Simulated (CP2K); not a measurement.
**C2H2FNO (SMILES N#COCF): AM1**

Aim: the energy change on altering one bond length of C2H2FNO at AM1, from 2 runs. 

The calculation is run with CP2K 2026.2.

1 further run of the same task is left out (set aside as unsound or not needed).

**1. The molecule**

C2H2FNO has 7 atoms, charge 0, and is taken as a singlet. As SMILES, `N#COCF`. The shape is that of a PBE0-D4/def2-TZVP optimisation. This is a higher conformer, about 8 kJ/mol above the lowest found by a separate search.

Bond lengths: N1–C2 1.154 Å, C2–O3 1.284 Å, O3–C4 1.436 Å, C4–F5 1.336 Å, C4–H6 1.093 Å, C4–H7 1.093 Å. Angles: N1–C2–O3 178.9°, C2–O3–C4 114.3°, O3–C4–F5 105.4°, O3–C4–H6 109.0°, O3–C4–H7 109.0°, F5–C4–H6 110.2°, F5–C4–H7 110.2°, H6–C4–H7 112.8°.

**2. Energy and gradient at AM1**

The input, gas.inp:

```
&GLOBAL
  PROJECT_NAME gas
  RUN_TYPE ENERGY_FORCE
  PRINT_LEVEL MEDIUM
&END GLOBAL

&FORCE_EVAL
  METHOD Quickstep
  &DFT
    &QS
      METHOD AM1
      EPS_DEFAULT 1.0E-10
      &SE
        &COULOMB
          CUTOFF [angstrom] 50
          RC_RANGE [angstrom] 0
        &END COULOMB
        &EXCHANGE
          CUTOFF [angstrom] 50
          RC_RANGE [angstrom] 0
        &END EXCHANGE
      &END SE
    &END QS
    &POISSON
      PERIODIC NONE
      POISSON_SOLVER ANALYTIC
    &END POISSON
    &SCF
      SCF_GUESS ATOMIC
      EPS_SCF 1.0E-07
      MAX_SCF 80
      ADDED_MOS 2
      &DIAGONALIZATION
        ALGORITHM STANDARD
      &END DIAGONALIZATION
      &MIXING
        METHOD DIRECT_P_MIXING
        ALPHA 0.4
      &END MIXING
    &END SCF
    &PRINT
      &MOMENTS
        PERIODIC F
        REFERENCE COM
        MAX_MOMENT 1
      &END MOMENTS
      &MO ON
        ENERGIES T
        OCCUPATION_NUMBERS T
        NDIGITS 6
        &EACH
          QS_SCF 0
        &END EACH
        ADD_LAST NUMERIC
      &END MO
      &HIRSHFELD OFF
      &END HIRSHFELD
    &END PRINT
  &END DFT
  &SUBSYS
    &CELL
      ABC 11.2 10.3 10.8
      PERIODIC NONE
    &END CELL
    &COORD
      N      7.209450     3.992200     6.806450
      C      6.450050     4.124500     5.947950
      O      5.612950     4.251400     4.982350
      C      4.774050     5.413200     5.075250
      F      3.990550     5.372500     3.993550
      H      4.168450     5.343100     5.982150
      H      5.401350     6.307800     5.053050
    &END COORD
  &END SUBSYS
  &PRINT
    &FORCES ON
    &END FORCES
  &END PRINT
&END FORCE_EVAL
```

Command:

```sh
$ OMP_NUM_THREADS=1 cp2k.psmp -i gas.inp -o gas.out
```

The program printed:

```text
CP2K| version string:                                       CP2K version 2026.2
[...]
 GLOBAL| Method name                                                        CP2K
[...]
 GLOBAL| Run type                                                   ENERGY_FORCE
[...]
                             - Atoms:                                          7
[...]
                             - Spherical basis functions:                     22
[...]
 Number of electrons:                                                         28
[...]
     1 P_Mix/Diag. 0.40E+00    0.0     0.85201393       -40.8289847256 -4.08E+01
[...]
    17 DIIS/Diag.  0.66E-07    0.0     0.00000010       -47.5839741095 -9.09E-13
  *** SCF run converged in    17 steps ***
  Core-core repulsion energy [eV]:                           2013.51770831314161
  Core Hamiltonian energy [eV]:                             -2114.81870490492565
  Two-electron integral energy [eV]:                        -2387.04957664572521
  Electronic energy [eV]:                                   -3308.34349322778826
  Total energy [eV]:                                        -1294.82578491464665
  Atomic reference energy [eV]:                              1292.86399686758227
  Heat of formation [kcal/mol]:                               -45.23991067972511
[...]
 SE_DIPOLE| Moment [Debye]          1.53371921      -2.01200300      -0.06890077
 SE_DIPOLE| Derivative [a.u.]       0.00000000       0.00000000       0.00000000
 ENERGY| Total FORCE_EVAL ( QS ) energy [hartree]            -47.583974109522316
 FORCES| Atomic forces [hartree/bohr]
 FORCES|   Atom     x               y               z               |f|
 FORCES|      1  2.59072247E-02 -7.97877672E-03  2.57337002E-02   3.73773795E-02
 FORCES|      2  2.62315726E-02  2.12114279E-03  3.64993572E-02   4.49977525E-02
 FORCES|      3 -4.27858075E-02 -1.67977679E-02 -7.32653762E-02   8.64904947E-02
 FORCES|      4  5.31277143E-04  1.56245781E-02  1.67656882E-02   2.29237431E-02
 FORCES|      5 -1.23442662E-02 -1.31619075E-02 -3.00631039E-02   3.50628997E-02
 FORCES|      6 -1.25356413E-02 -7.09617388E-04  2.25727467E-02   2.58297262E-02
 FORCES|      7  1.49956405E-02  2.09023487E-02  1.75698769E-03   2.57849650E-02
 FORCES| Sum    -4.44089210E-16  1.94289029E-16  8.32667268E-17
 FORCES| Total atomic force                                       4.91830053E-16
[...]
```

Wall time 0.42 s (1 thread of Arm Neoverse N1, shared host); peak memory 0.13 GiB.

**3. The distorted shape at the same level**

The input, gas.inp:

```
&GLOBAL
   PROJECT gas
   RUN_TYPE ENERGY_FORCE
   PRINT_LEVEL MEDIUM
&END GLOBAL

&FORCE_EVAL
   METHOD Quickstep
   &DFT
      CHARGE 0
      MULTIPLICITY 1
      &QS
         METHOD AM1
         EPS_DEFAULT 1.0E-10
         &SE
            &COULOMB
               CUTOFF [angstrom] 50
               RC_RANGE [angstrom] 0
            &END COULOMB
            &EXCHANGE
               CUTOFF [angstrom] 50
               RC_RANGE [angstrom] 0
            &END EXCHANGE
         &END SE
      &END QS
      # isolated system
      &POISSON
         PERIODIC NONE
         POISSON_SOLVER ANALYTIC
      &END POISSON
      &SCF
         SCF_GUESS ATOMIC
         EPS_SCF 1.0E-07
         MAX_SCF 80
         ADDED_MOS 2
         &DIAGONALIZATION
            ALGORITHM STANDARD
         &END DIAGONALIZATION
         &MIXING
            METHOD DIRECT_P_MIXING
            ALPHA 0.4
         &END MIXING
      &END SCF
      # extra output
      &PRINT
         &MOMENTS
            PERIODIC F
            REFERENCE COM
            MAX_MOMENT 1
         &END MOMENTS
         &MO ON
            ENERGIES T
            OCCUPATION_NUMBERS T
            NDIGITS 6
            &EACH
               QS_SCF 0
            &END EACH
            ADD_LAST NUMERIC
         &END MO
         &HIRSHFELD OFF
         &END HIRSHFELD
      &END PRINT
   &END DFT
   # structure
   &SUBSYS
      # box in angstrom
      &CELL
         ABC [angstrom] 11.4 10.3 11
         PERIODIC NONE
      &END CELL
      &COORD
         N      7.387795     3.992200     7.014613
         C      6.628395     4.124500     6.156113
         O      5.791295     4.251400     5.190513
         C      4.952395     5.413200     5.283413
         F      4.012205     5.364361     3.985387
         H      4.346795     5.343100     6.190313
         H      5.579695     6.307800     5.261213
      &END COORD
   &END SUBSYS
   # extra output
   &PRINT
      &FORCES ON
      &END FORCES
   &END PRINT
&END FORCE_EVAL
```

Command:

```sh
$ OMP_NUM_THREADS=1 cp2k.psmp gas.inp > gas.out
```

The program printed:

```text
CP2K| version string:                                       CP2K version 2026.2
[...]
 GLOBAL| Method name                                                        CP2K
[...]
 GLOBAL| Run type                                                   ENERGY_FORCE
[...]
                             - Atoms:                                          7
[...]
                             - Spherical basis functions:                     22
[...]
 Number of electrons:                                                         28
[...]
     1 P_Mix/Diag. 0.40E+00    0.0     0.85176197       -41.0251160802 -4.10E+01
[...]
    18 DIIS/Diag.  0.65E-07    0.0     0.00000009       -47.5357632266 -6.04E-13
  *** SCF run converged in    18 steps ***
  Core-core repulsion energy [eV]:                           1939.87694093221717
  Core Hamiltonian energy [eV]:                             -2111.51041364508865
  Two-electron integral energy [eV]:                        -2243.76085472301838
  Electronic energy [eV]:                                   -3233.39084100659784
  Total energy [eV]:                                        -1293.51390007438044
  Atomic reference energy [eV]:                              1292.86399686758227
  Heat of formation [kcal/mol]:                               -14.98712517390049
[...]
 SE_DIPOLE| Moment [Debye]          1.06980797      -1.93286408      -0.60109731
 SE_DIPOLE| Derivative [a.u.]       0.00000000       0.00000000       0.00000000
 ENERGY| Total FORCE_EVAL ( QS ) energy [hartree]            -47.535763226636561
 FORCES| Atomic forces [hartree/bohr]
 FORCES|   Atom     x               y               z               |f|
 FORCES|      1  2.60327581E-02 -8.42685099E-03  2.54446404E-02   3.73650376E-02
 FORCES|      2  2.61864324E-02  4.99558449E-03  3.93414627E-02   4.75230028E-02
 FORCES|      3 -5.89750361E-02 -6.51039408E-03 -8.39514798E-02   1.02802194E-01
 FORCES|      4 -8.30378604E-02 -5.57693786E-04 -1.10940428E-01   1.38576245E-01
 FORCES|      5  1.05804768E-01 -3.64082408E-03  1.36565086E-01   1.72794465E-01
 FORCES|      6 -1.83574575E-02 -1.06680816E-03  4.59602949E-03   1.89540975E-02
 FORCES|      7  2.34639546E-03  1.52069866E-02 -1.10553112E-02   1.89467126E-02
 FORCES| Sum    -3.60822483E-16  3.05311332E-16  7.49400542E-16
 FORCES| Total atomic force                                       8.86007362E-16
[...]
```

Run time: 0.44 s. Hardware: 1 thread of Arm Neoverse N1, shared host; peak memory 0.13 GiB.

**4. What came out**

At AM1:

```
                                                         quantity           value
                                        first shape: total energy    -47.58397 Eh
                                       first shape: dipole moment          2.53 D
                                         first shape: HOMO energy       -11.77 eV
                                         first shape: LUMO energy         0.44 eV
                                       first shape: HOMO–LUMO gap        12.21 eV
           first shape: heat of formation at this unrelaxed shape  -45.2 kcal/mol
                            first shape: largest force on an atom      4.448 eV/Å
                                    distorted shape: total energy    -47.53576 Eh
                                   distorted shape: dipole moment          2.29 D
                                     distorted shape: HOMO energy       -11.97 eV
                                     distorted shape: LUMO energy         0.07 eV
                                   distorted shape: HOMO–LUMO gap        12.04 eV
       distorted shape: heat of formation at this unrelaxed shape  -15.0 kcal/mol
                        distorted shape: largest force on an atom      8.885 eV/Å
energy change with the C4–F5 bond stretched from 1.336 to 1.604 Å        1.312 eV
```

In words: With the C4–F5 bond stretched from 1.336 to 1.604 Å the energy rises by 1.31 eV (30 kcal/mol). The first shape isn't relaxed at this level, so the change isn't measured from a minimum. The largest force (first shape) is 4.45 eV/Å: the shape isn't a stationary point for this species at this level.
